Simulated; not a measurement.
Molecular dynamics of H₇NSi

The input (input.yaml):

```yaml
crystal:
  periodic: [false, false, false]
  atoms:
    - { symbol: Si, position_ang: [-0.0093, -0.0496, 0.9548] }
    - { symbol: H, position_ang: [1.5386, 0.0577, -0.1037] }
    - { symbol: H, position_ang: [0.4785, -1.3432, 1.4037] }
    - { symbol: H, position_ang: [-1.4585, -0.1165, 1.2709] }
    - { symbol: H, position_ang: [0.3908, 1.22, 1.5396] }
    - { symbol: H, position_ang: [1.0005, 0.0764, -0.9265] }
    - { symbol: "N", position_ang: [-0.3293, 0.0457, -1.1393] }
    - { symbol: H, position_ang: [-0.8228, 0.8694, -1.4563] }
    - { symbol: H, position_ang: [-0.7885, -0.7599, -1.5431] }
magnetization:
  spin_polarized: true
basis:
  gaussian: { orbitals: def2-SVP }
hamiltonian:
  xc: hf
md:
  timestep: 0.5
  n_steps: 150
  ensemble: nve
  temperature: 300.0
  initial_velocities: maxwell_boltzmann
  seed: 121584
```

Launched with:

```bash
$ dft run input.yaml --threads 1 --pin off --max-ram 2048MiB --backend cpu --events-out ev --progress --plain --runs-dir out
```

It starts from a rough guess of a transition structure, not a stationary point.

Output, in part (one step line in 2, the closing report, with atoms numbered from 0):

```
md step     0: t =     0.00 fs  T =   300.0 K  F+E_penalty+E_count = -9447.51897513 eV  E_kin = 0.271446 eV  conserved = -9447.24752913 eV  (31 SCF iters)
md step     2: t =     1.00 fs  T =   319.2 K  F+E_penalty+E_count = -9447.53580191 eV  E_kin = 0.288807 eV  conserved = -9447.24699536 eV  (26 SCF iters)
md step     4: t =     2.00 fs  T =   333.4 K  F+E_penalty+E_count = -9447.54803485 eV  E_kin = 0.301668 eV  conserved = -9447.24636666 eV  (25 SCF iters)
md step     6: t =     3.00 fs  T =   381.2 K  F+E_penalty+E_count = -9447.59136784 eV  E_kin = 0.344874 eV  conserved = -9447.24649388 eV  (24 SCF iters)
md step     8: t =     4.00 fs  T =   454.1 K  F+E_penalty+E_count = -9447.65823291 eV  E_kin = 0.410903 eV  conserved = -9447.24732960 eV  (24 SCF iters)
md step    10: t =     5.00 fs  T =   501.4 K  F+E_penalty+E_count = -9447.70151921 eV  E_kin = 0.453660 eV  conserved = -9447.24785920 eV  (24 SCF iters)
md step    12: t =     6.00 fs  T =   498.2 K  F+E_penalty+E_count = -9447.69768184 eV  E_kin = 0.450807 eV  conserved = -9447.24687516 eV  (24 SCF iters)
md step    14: t =     7.00 fs  T =   506.3 K  F+E_penalty+E_count = -9447.70406555 eV  E_kin = 0.458077 eV  conserved = -9447.24598838 eV  (24 SCF iters)
md step    16: t =     8.00 fs  T =   573.9 K  F+E_penalty+E_count = -9447.76648958 eV  E_kin = 0.519284 eV  conserved = -9447.24720525 eV  (24 SCF iters)
md step    18: t =     9.00 fs  T =   636.9 K  F+E_penalty+E_count = -9447.82433452 eV  E_kin = 0.576310 eV  conserved = -9447.24802418 eV  (24 SCF iters)
md step    20: t =    10.00 fs  T =   646.5 K  F+E_penalty+E_count = -9447.83218168 eV  E_kin = 0.584933 eV  conserved = -9447.24724902 eV  (24 SCF iters)
md step    22: t =    11.00 fs  T =   646.0 K  F+E_penalty+E_count = -9447.83097455 eV  E_kin = 0.584501 eV  conserved = -9447.24647363 eV  (24 SCF iters)
md step    24: t =    12.00 fs  T =   682.7 K  F+E_penalty+E_count = -9447.86467173 eV  E_kin = 0.617736 eV  conserved = -9447.24693611 eV  (24 SCF iters)
md step    26: t =    13.00 fs  T =   728.9 K  F+E_penalty+E_count = -9447.90767703 eV  E_kin = 0.659497 eV  conserved = -9447.24818033 eV  (24 SCF iters)
md step    28: t =    14.00 fs  T =   711.8 K  F+E_penalty+E_count = -9447.89254929 eV  E_kin = 0.644061 eV  conserved = -9447.24848878 eV  (24 SCF iters)
md step    30: t =    15.00 fs  T =   622.1 K  F+E_penalty+E_count = -9447.80976899 eV  E_kin = 0.562864 eV  conserved = -9447.24690470 eV  (23 SCF iters)
md step    32: t =    16.00 fs  T =   558.8 K  F+E_penalty+E_count = -9447.75130377 eV  E_kin = 0.505589 eV  conserved = -9447.24571440 eV  (24 SCF iters)
md step    34: t =    17.00 fs  T =   593.3 K  F+E_penalty+E_count = -9447.78358039 eV  E_kin = 0.536823 eV  conserved = -9447.24675706 eV  (24 SCF iters)
md step    36: t =    18.00 fs  T =   669.4 K  F+E_penalty+E_count = -9447.85356239 eV  E_kin = 0.605681 eV  conserved = -9447.24788116 eV  (24 SCF iters)
md step    38: t =    19.00 fs  T =   718.6 K  F+E_penalty+E_count = -9447.89785373 eV  E_kin = 0.650241 eV  conserved = -9447.24761257 eV  (24 SCF iters)
md step    40: t =    20.00 fs  T =   765.1 K  F+E_penalty+E_count = -9447.93837269 eV  E_kin = 0.692314 eV  conserved = -9447.24605862 eV  (24 SCF iters)
md step    42: t =    21.00 fs  T =   905.9 K  F+E_penalty+E_count = -9448.06554597 eV  E_kin = 0.819714 eV  conserved = -9447.24583202 eV  (22 SCF iters)
md step    44: t =    22.00 fs  T =  1148.6 K  F+E_penalty+E_count = -9448.28765695 eV  E_kin = 1.039285 eV  conserved = -9447.24837158 eV  (23 SCF iters)
md step    46: t =    23.00 fs  T =  1343.2 K  F+E_penalty+E_count = -9448.46542978 eV  E_kin = 1.215388 eV  conserved = -9447.25004139 eV  (23 SCF iters)
md step    48: t =    24.00 fs  T =  1386.1 K  F+E_penalty+E_count = -9448.50307593 eV  E_kin = 1.254129 eV  conserved = -9447.24894730 eV  (22 SCF iters)
md step    50: t =    25.00 fs  T =  1341.0 K  F+E_penalty+E_count = -9448.46070243 eV  E_kin = 1.213352 eV  conserved = -9447.24735017 eV  (30 SCF iters)
md step    52: t =    26.00 fs  T =  1311.7 K  F+E_penalty+E_count = -9448.43420586 eV  E_kin = 1.186849 eV  conserved = -9447.24735657 eV  (22 SCF iters)
md step    54: t =    27.00 fs  T =  1316.2 K  F+E_penalty+E_count = -9448.43853421 eV  E_kin = 1.190930 eV  conserved = -9447.24760441 eV  (22 SCF iters)
md step    56: t =    28.00 fs  T =  1346.5 K  F+E_penalty+E_count = -9448.46555751 eV  E_kin = 1.218338 eV  conserved = -9447.24721936 eV  (22 SCF iters)
md step    58: t =    29.00 fs  T =  1428.4 K  F+E_penalty+E_count = -9448.53920704 eV  E_kin = 1.292401 eV  conserved = -9447.24680630 eV  (23 SCF iters)
md step    60: t =    30.00 fs  T =  1576.3 K  F+E_penalty+E_count = -9448.67445737 eV  E_kin = 1.426232 eV  conserved = -9447.24822500 eV  (23 SCF iters)
md step    62: t =    31.00 fs  T =  1693.5 K  F+E_penalty+E_count = -9448.78273716 eV  E_kin = 1.532351 eV  conserved = -9447.25038665 eV  (23 SCF iters)
md step    64: t =    32.00 fs  T =  1648.5 K  F+E_penalty+E_count = -9448.74137343 eV  E_kin = 1.491581 eV  conserved = -9447.24979293 eV  (23 SCF iters)
md step    66: t =    33.00 fs  T =  1474.8 K  F+E_penalty+E_count = -9448.58133785 eV  E_kin = 1.334449 eV  conserved = -9447.24688908 eV  (23 SCF iters)
md step    68: t =    34.00 fs  T =  1346.5 K  F+E_penalty+E_count = -9448.46378913 eV  E_kin = 1.218320 eV  conserved = -9447.24546927 eV  (23 SCF iters)
md step    70: t =    35.00 fs  T =  1355.4 K  F+E_penalty+E_count = -9448.47284836 eV  E_kin = 1.226398 eV  conserved = -9447.24645022 eV  (24 SCF iters)
md step    72: t =    36.00 fs  T =  1449.1 K  F+E_penalty+E_count = -9448.55841403 eV  E_kin = 1.311138 eV  conserved = -9447.24727603 eV  (25 SCF iters)
md step    74: t =    37.00 fs  T =  1571.6 K  F+E_penalty+E_count = -9448.66895254 eV  E_kin = 1.422022 eV  conserved = -9447.24693096 eV  (24 SCF iters)
md step    76: t =    38.00 fs  T =  1740.1 K  F+E_penalty+E_count = -9448.82078788 eV  E_kin = 1.574479 eV  conserved = -9447.24630910 eV  (31 SCF iters)
md step    78: t =    39.00 fs  T =  1981.8 K  F+E_penalty+E_count = -9449.04097734 eV  E_kin = 1.793207 eV  conserved = -9447.24777077 eV  (23 SCF iters)
md step    80: t =    40.00 fs  T =  2209.1 K  F+E_penalty+E_count = -9449.24894859 eV  E_kin = 1.998879 eV  conserved = -9447.25006912 eV  (22 SCF iters)
md step    82: t =    41.00 fs  T =  2301.5 K  F+E_penalty+E_count = -9449.33157548 eV  E_kin = 2.082399 eV  conserved = -9447.24917654 eV  (22 SCF iters)
md step    84: t =    42.00 fs  T =  2323.6 K  F+E_penalty+E_count = -9449.34861044 eV  E_kin = 2.102464 eV  conserved = -9447.24614672 eV  (22 SCF iters)
md step    86: t =    43.00 fs  T =  2455.2 K  F+E_penalty+E_count = -9449.46754176 eV  E_kin = 2.221527 eV  conserved = -9447.24601517 eV  (22 SCF iters)
md step    88: t =    44.00 fs  T =  2705.9 K  F+E_penalty+E_count = -9449.69723223 eV  E_kin = 2.448329 eV  conserved = -9447.24890303 eV  (22 SCF iters)
md step    90: t =    45.00 fs  T =  2902.6 K  F+E_penalty+E_count = -9449.87696421 eV  E_kin = 2.626357 eV  conserved = -9447.25060699 eV  (22 SCF iters)
md step    92: t =    46.00 fs  T =  2936.3 K  F+E_penalty+E_count = -9449.90606181 eV  E_kin = 2.656836 eV  conserved = -9447.24922585 eV  (22 SCF iters)
md step    94: t =    47.00 fs  T =  2887.6 K  F+E_penalty+E_count = -9449.85956394 eV  E_kin = 2.612786 eV  conserved = -9447.24677750 eV  (23 SCF iters)
md step    96: t =    48.00 fs  T =  2899.9 K  F+E_penalty+E_count = -9449.87062695 eV  E_kin = 2.623861 eV  conserved = -9447.24676575 eV  (23 SCF iters)
md step    98: t =    49.00 fs  T =  2981.7 K  F+E_penalty+E_count = -9449.94583606 eV  E_kin = 2.697884 eV  conserved = -9447.24795192 eV  (23 SCF iters)
md step   100: t =    50.00 fs  T =  3067.5 K  F+E_penalty+E_count = -9450.02313889 eV  E_kin = 2.775560 eV  conserved = -9447.24757902 eV  (22 SCF iters)
md step   102: t =    51.00 fs  T =  3167.5 K  F+E_penalty+E_count = -9450.11317591 eV  E_kin = 2.866014 eV  conserved = -9447.24716153 eV  (23 SCF iters)
md step   104: t =    52.00 fs  T =  3295.7 K  F+E_penalty+E_count = -9450.23034507 eV  E_kin = 2.981986 eV  conserved = -9447.24835923 eV  (32 SCF iters)
md step   106: t =    53.00 fs  T =  3380.5 K  F+E_penalty+E_count = -9450.30830023 eV  E_kin = 3.058703 eV  conserved = -9447.24959745 eV  (22 SCF iters)
md step   108: t =    54.00 fs  T =  3344.5 K  F+E_penalty+E_count = -9450.27589100 eV  E_kin = 3.026206 eV  conserved = -9447.24968495 eV  (22 SCF iters)
md step   110: t =    55.00 fs  T =  3189.8 K  F+E_penalty+E_count = -9450.13454055 eV  E_kin = 2.886201 eV  conserved = -9447.24833910 eV  (22 SCF iters)
md step   112: t =    56.00 fs  T =  3013.9 K  F+E_penalty+E_count = -9449.97358277 eV  E_kin = 2.727016 eV  conserved = -9447.24656726 eV  (22 SCF iters)
md step   114: t =    57.00 fs  T =  2931.5 K  F+E_penalty+E_count = -9449.89896044 eV  E_kin = 2.652442 eV  conserved = -9447.24651846 eV  (23 SCF iters)
md step   116: t =    58.00 fs  T =  2954.9 K  F+E_penalty+E_count = -9449.92107546 eV  E_kin = 2.673636 eV  conserved = -9447.24743908 eV  (22 SCF iters)
md step   118: t =    59.00 fs  T =  3033.4 K  F+E_penalty+E_count = -9449.99242671 eV  E_kin = 2.744693 eV  conserved = -9447.24773328 eV  (22 SCF iters)
md step   120: t =    60.00 fs  T =  3137.1 K  F+E_penalty+E_count = -9450.08698645 eV  E_kin = 2.838506 eV  conserved = -9447.24848018 eV  (22 SCF iters)
md step   122: t =    61.00 fs  T =  3207.8 K  F+E_penalty+E_count = -9450.15209294 eV  E_kin = 2.902460 eV  conserved = -9447.24963312 eV  (22 SCF iters)
md step   124: t =    62.00 fs  T =  3170.0 K  F+E_penalty+E_count = -9450.11758275 eV  E_kin = 2.868302 eV  conserved = -9447.24928028 eV  (22 SCF iters)
md step   126: t =    63.00 fs  T =  3041.1 K  F+E_penalty+E_count = -9449.99913259 eV  E_kin = 2.751684 eV  conserved = -9447.24744824 eV  (22 SCF iters)
md step   128: t =    64.00 fs  T =  2942.4 K  F+E_penalty+E_count = -9449.90776044 eV  E_kin = 2.662305 eV  conserved = -9447.24545508 eV  (24 SCF iters)
md step   130: t =    65.00 fs  T =  2993.6 K  F+E_penalty+E_count = -9449.95492297 eV  E_kin = 2.708707 eV  conserved = -9447.24621600 eV  (24 SCF iters)
md step   132: t =    66.00 fs  T =  3148.2 K  F+E_penalty+E_count = -9450.09716322 eV  E_kin = 2.848517 eV  conserved = -9447.24864595 eV  (23 SCF iters)
md step   134: t =    67.00 fs  T =  3267.2 K  F+E_penalty+E_count = -9450.20460057 eV  E_kin = 2.956255 eV  conserved = -9447.24834528 eV  (22 SCF iters)
md step   136: t =    68.00 fs  T =  3356.2 K  F+E_penalty+E_count = -9450.28389926 eV  E_kin = 3.036721 eV  conserved = -9447.24717841 eV  (25 SCF iters)
md step   138: t =    69.00 fs  T =  3465.4 K  F+E_penalty+E_count = -9450.38463188 eV  E_kin = 3.135599 eV  conserved = -9447.24903311 eV  (21 SCF iters)
md step   140: t =    70.00 fs  T =  3493.8 K  F+E_penalty+E_count = -9450.41175181 eV  E_kin = 3.161242 eV  conserved = -9447.25050938 eV  (22 SCF iters)
md step   142: t =    71.00 fs  T =  3359.5 K  F+E_penalty+E_count = -9450.28849492 eV  E_kin = 3.039753 eV  conserved = -9447.24874215 eV  (22 SCF iters)
md step   144: t =    72.00 fs  T =  3171.4 K  F+E_penalty+E_count = -9450.11549822 eV  E_kin = 2.869544 eV  conserved = -9447.24595383 eV  (22 SCF iters)
md step   146: t =    73.00 fs  T =  3099.4 K  F+E_penalty+E_count = -9450.05033100 eV  E_kin = 2.804416 eV  conserved = -9447.24591463 eV  (22 SCF iters)
md step   148: t =    74.00 fs  T =  3147.0 K  F+E_penalty+E_count = -9450.09613749 eV  E_kin = 2.847506 eV  conserved = -9447.24863185 eV  (22 SCF iters)
md step   150: t =    75.00 fs  T =  3151.5 K  F+E_penalty+E_count = -9450.10157369 eV  E_kin = 2.851582 eV  conserved = -9447.24999172 eV  (30 SCF iters)
Total energy: -9450.10157369 eV, -347.2848273241 hartree
Atom 0 at     0.145718    -0.213907     1.674490 Å, force     0.645146     1.724681     2.574662 eV/Å
Atom 1 at     1.184397    -1.151981     1.241935 Å, force    -0.320447    -0.402226    -0.641786 eV/Å
Atom 2 at     0.894326     0.448870     2.897840 Å, force    -0.522849    -0.227350    -1.194729 eV/Å
Atom 3 at    -1.004248    -0.751702     2.461325 Å, force    -0.018323    -0.440620    -0.724893 eV/Å
Atom 4 at    -0.302888     0.885847     0.761222 Å, force     0.219388    -0.633050    -0.011783 eV/Å
Atom 5 at    -0.223828     0.620007    -3.414296 Å, force     0.860787     0.462167     0.102959 eV/Å
Atom 6 at    -0.510042     0.359472    -2.481059 Å, force    -0.134166     0.537058    -1.479252 eV/Å
Atom 7 at    -1.425957     0.799492    -2.517480 Å, force    -0.045556    -0.781002     0.700412 eV/Å
Atom 8 at    -0.590753    -0.628817    -2.653167 Å, force    -0.683980    -0.239657     0.674409 eV/Å
Dipole moment:    -0.290987    -0.165106    -0.575571 e Å
```

All steps were run. The conserved energy stayed within 0.34 meV per atom of its start (net change -0.27 meV per atom), so the integration is sound. The system heated up, since it started high on the potential surface and ran downhill. A run of 0.075 ps of so small a system gives no equilibrium averages. The orbitals stay closed-shell, which can raise the energy where a bond breaks towards radicals; this wasn't checked here.

The step under study would form Si1–N7, H2–H6 and break Si1–H2, H6–N7. These pairs go: Si1–N7 2.12 → 4.25 Å, H2–H6 0.98 → 5.18 Å, Si1–H2 1.88 → 1.46 Å, H6–N7 1.35 → 1.01 Å. In the last frame they stand as before the step (other bonds may differ from the relaxed reactants and products). It ends as H3N + H4Si. Pairs count as bonded within 1.25 times the sum of covalent radii (0.12 Å more for H–H).

Last frame:

```xyz
9
Properties=species:S:1:pos:R:3
Si 0.146 -0.214 1.675
H 1.184 -1.152 1.242
H 0.894 0.449 2.898
H -1.004 -0.752 2.461
H -0.303 0.886 0.761
H -0.224 0.620 -3.414
N -0.510 0.359 -2.481
H -1.426 0.799 -2.518
H -0.591 -0.629 -2.653
```

Time of the run: 100 s on 1 thread of Arm Neoverse V1 (shared host), peak memory 0.12 GiB.
